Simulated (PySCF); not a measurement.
Isomers of C3H4F2S. Method: PBE0-D3(BJ)/def2-SVP geometry optimisation, gas phase in PySCF 2.14.0. Energies are electronic, without zero-point or thermal terms, for one conformer each. No frequencies were run at this level. Point groups hold within 0.08 Å.

Question: Order them by energy at this level, lowest first, and give relative energies in kJ/mol.
A. `[CH3:1][C:2](=[S:3])[CH:4]([F:5])[F:6]` with C1–C2–C4–F5 -58°
B. `[CH2:1]=[C:2]([F:3])[S:4][CH2:5][F:6]` with C1–C2–S4–C5 -25°, C2–S4–C5–F6 76°
C. `F[C@@H]1C[C@H](F)S1`
D. `[F:1][CH2:2][C:3](=[S:4])[CH2:5][F:6]` with F1–C2–C3–S4 -140°, C2–C3–C5–F6 40°
E. `[F:1][C:2]1([F:3])[CH2:4][S:5][CH2:6]1` with F1–C2–C4–S5 -130°, C2–C4–S5–C6 8°, C4–S5–C6–C2 -8°, F1–C2–C6–S5 130°

Answer: E (0.0), A (15.7), C (34.7), D (71.8), B (86.0).

As drawn, the lowest has a four-membered ring and two fluorines on one carbon, which the highest lacks; the highest has a C=C bond outside aromatic rings, which the lowest lacks.

```json
{"SMILES": "FC1(F)CSC1", "E (Eh)": "-713.76341", "E rel (kJ/mol)": "0.0", "dipole (D)": "0.53", "point group": "Cs", "A, B, C (MHz)": "5435, 2182, 2154"}
{"SMILES": "CC(=S)C(F)F", "E (Eh)": "-713.75744", "E rel (kJ/mol)": "15.7", "dipole (D)": "0.82", "point group": "Cs", "A, B, C (MHz)": "4458, 1901, 1768"}
{"SMILES": "F[C@@H]1C[C@H](F)S1", "E (Eh)": "-713.75021", "E rel (kJ/mol)": "34.7", "dipole (D)": "2.77", "point group": "Cs", "A, B, C (MHz)": "4829, 2301, 1855"}
{"SMILES": "FCC(=S)CF", "E (Eh)": "-713.73606", "E rel (kJ/mol)": "71.8", "dipole (D)": "0.42", "point group": "C2", "A, B, C (MHz)": "3891, 2131, 1496"}
{"SMILES": "C=C(F)SCF", "E (Eh)": "-713.73065", "E rel (kJ/mol)": "86.0", "dipole (D)": "1.79", "point group": "C1", "A, B, C (MHz)": "5360, 1957, 1509"}
```

Q: How do the relative energies change in single points at PBE0/pcSseg-1 (no added dispersion term) on the same geometries?

A: 
```json
{"SMILES": "FC1(F)CSC1", "PBE0-D3(BJ)/def2-SVP (kJ/mol)": "0.0", "PBE0/pcSseg-1 (kJ/mol)": "0.0", "shift": "0.0"}
{"SMILES": "CC(=S)C(F)F", "PBE0-D3(BJ)/def2-SVP (kJ/mol)": "15.7", "PBE0/pcSseg-1 (kJ/mol)": "13.6", "shift": "-2.1"}
{"SMILES": "F[C@@H]1C[C@H](F)S1", "PBE0-D3(BJ)/def2-SVP (kJ/mol)": "34.7", "PBE0/pcSseg-1 (kJ/mol)": "32.7", "shift": "-2.0"}
{"SMILES": "FCC(=S)CF", "PBE0-D3(BJ)/def2-SVP (kJ/mol)": "71.8", "PBE0/pcSseg-1 (kJ/mol)": "67.3", "shift": "-4.5"}
{"SMILES": "C=C(F)SCF", "PBE0-D3(BJ)/def2-SVP (kJ/mol)": "86.0", "PBE0/pcSseg-1 (kJ/mol)": "80.8", "shift": "-5.2"}
```

Each column counts from its own lowest isomer. The order is unchanged; the largest shift is 5.2 kJ/mol.

Wall-clock times with 10 atoms in the input: PBE0/pcSseg-1 NMR shielding (5 runs), 8.3 to 11 s each; PBE0-D3(BJ)/def2-SVP geometry optimisation (5 runs), 16 to 39 s each. They ran on one thread (processor not recorded). The times give a sense of scale, and aren't a controlled comparison.
